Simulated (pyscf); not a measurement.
Elementary routes open to •O–OH (SMILES [O]O) + CH₄ (SMILES C) in the gas phase (doublet surface):
A. HO–OH (SMILES OO) + CH₃• (SMILES [CH3]) (C–H broken; H–O formed)
B. H₃C–O–OH (SMILES COO) + H• (SMILES [H]) (C–H broken; C–O formed)

Single points on ωB97X-D3(BJ)/def2-SVP structures (PySCF, gas phase). MP2 and CC: frozen core, UHF for open shells. ΔMP2 is the change of the MP2 total energy from the triple- to the quadruple-zeta basis.

### Question
Rank the routes by free-energy barrier at 900 K, lowest first, for CCSD(T)/def2-TZVPP + ΔMP2(QZVPP) energies (ideal gas, 1 atm, RRHO with modes under 100 cm⁻¹ raised to 100, one conformer, R ln 2 for rigid chiral ones).

### Answer
A (194.9 kJ/mol), B (371.5 kJ/mol)

Route A is the fastest of these, ahead of the next by 176.6 kJ/mol. The most stable products are those of A (ΔG = +54.6 kJ/mol), so kinetics and thermodynamics agree. At 298 K A is still the fastest. Only these routes are compared; each barrier is that of the saddle found, and lower ones may exist. The CCSD(T) − MP2 part came from the unnamed code, without density fitting, on the same reference. A UHF reference is spin-contaminated (<S²> up to 0.85), which harms MP2 most.
